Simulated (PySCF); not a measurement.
Species: C4H2Cl2.
Z-matrix (Å and degrees, PBE0-D3(BJ)/def2-SVP geometry), rows numbered from 1:
```
C 
C   1  1.3286
C   2  1.4468  1  152.87
Cl  3  1.6765  2  147.76  1    -0.31
C   3  1.3215  2   62.83  1   179.58
Cl  5  1.6762  2  147.68  3   179.87
H   1  1.0907  2  120.46  3  -179.62
H   1  1.0906  2  120.57  3     0.41
```

Method: EOM-IP-CCSD/aug-cc-pVDZ in PySCF, restricted Hartree–Fock reference, 14 core orbitals frozen, non-relativistic, gas phase, PBE0-D3(BJ)/def2-SVP geometry.

Hartree–Fock orbital energies give these Koopmans values (eV): HOMO 8.46, HOMO-1 12.25, HOMO-2 12.68, HOMO-3 12.74, HOMO-4 14.34, HOMO-5 14.57, HOMO-6 16.39, HOMO-7 16.45.

Problem. What vertical ionisation energies does EOM-IP-CCSD give?

Solution. 
```
leading hole (HF orbital)  Koopmans (eV)  EOM-IP-CCSD (eV)  change (eV)  one-hole share
                     HOMO           8.46              8.32        -0.14            0.95
                   HOMO-1          12.25             11.20        -1.05            0.96
                   HOMO-3          12.74             11.58        -1.16            0.95
                   HOMO-2          12.68             11.78        -0.90            0.94
                   HOMO-4          14.34             13.19        -1.15            0.94
                   HOMO-5          14.57             13.35        -1.22            0.95
                   HOMO-7          16.45             14.80        -1.65            0.94
                   HOMO-6          16.39             14.93        -1.46            0.91
```

Problem. Does the order of the lines follow the orbital energies?

Solution. No: the HOMO-3 hole (11.58 eV) falls below the HOMO-2 hole (11.78 eV); the HOMO-7 hole (14.80 eV) falls below the HOMO-6 hole (14.93 eV). The corrections run from -1.65 to -0.14 eV, with a mean of -1.09 eV over the 8 lines; no line lies above its Koopmans value.

Problem. At what kinetic energies would He I light (21.22 eV) eject these electrons?

Solution. 12.90 eV (HOMO), 10.02 eV (HOMO-1), 9.64 eV (HOMO-3), 9.44 eV (HOMO-2), 8.03 eV (HOMO-4), 7.87 eV (HOMO-5), 6.42 eV (HOMO-7), 6.29 eV (HOMO-6).

Problem. What total energy has the lowest final state, and which wavelength reaches it?

Solution. E(CCSD) + ionisation energy = -1072.38224 + 0.30585 = -1072.07639 Eh, at the geometry of the initial state. The threshold wavelength is 1239.84 eV nm/8.32 eV = 149.0 nm.

Lines less than 0.15 eV apart could change places at a higher level. One root was sought for each valence orbital with −ε under 21 eV, eight at most, so deeper holes and satellites are missing; no vibrational structure.

Timing: the PySCF run behind this (8 atoms in its input) took 6.5 min of wall time on one thread of Arm Neoverse V1, with a peak memory of 2.9 GiB. The host was shared with other jobs.
